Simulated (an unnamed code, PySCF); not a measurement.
The pair A = C2H4 (SMILES C=C) (first 6 atoms), B = C2H2 (SMILES C#C); geometry from B3LYP-D3(BJ)/def2-TZVP.
(charge 0, multiplicity 1):
```xyz
10

C     -0.7172    -0.1881    -0.1177
C      0.6038    -0.0871    -0.1616
H     -1.3570     0.6850    -0.1639
H     -1.2126    -1.1480    -0.0357
H      1.2435    -0.9603    -0.1174
H      1.0992     0.8726    -0.2454
C      0.0642     0.1566     3.6156
C      0.1067     0.2554     4.8083
H      0.0266     0.0692     2.5545
H      0.1446     0.3427     5.8666
```

Correlated levels freeze the cores. CBS: X⁻³ extrapolation of the correlation energy, Hartree–Fock from the larger set. MP2 and its Hartree–Fock in aug-cc-pVTZ are density fitted.

Run with the unnamed code (Gaussian orbitals); PySCF for the dispersion terms.

The monomers are drawn apart, rigid, along the line of their centres of mass. Counterpoise-corrected interaction energies (kcal/mol):

| level | R = 5.480 Å | R = 6.592 Å |
|---|---|---|
| PBE/def2-TZVPPD | -0.5494 | -0.1802 |
| PBE-D3(BJ)/def2-TZVPPD | -0.7705 | -0.2459 |
| wB97M-V/def2-TZVPPD | -0.6684 | -0.2398 |
| MP2/CBS(aug-cc-pVDZ, aug-cc-pVTZ) + ΔCCSD(T)/aug-cc-pVDZ | -0.6572 | -0.2312 |

Question: R is the distance of the centres of mass. Find the local exponent m of E ∝ R⁻ᵐ between the two points.

Answer: 
m = ln(E₁/E₂)/ln(R₂/R₁): PBE/def2-TZVPPD 6.0; PBE-D3(BJ)/def2-TZVPPD 6.2; wB97M-V/def2-TZVPPD 5.5; MP2/CBS(aug-cc-pVDZ, aug-cc-pVTZ) + ΔCCSD(T)/aug-cc-pVDZ 5.7. For scale, two fixed dipoles give m = 3, dipole and quadrupole 4, quadrupoles 5, and dispersion or dipole-induced dipole 6 at long range; at these distances several terms mix, and what is left of overlap and damping shifts m, so it need not match one of them.

The unnamed code is an electronic-structure program.
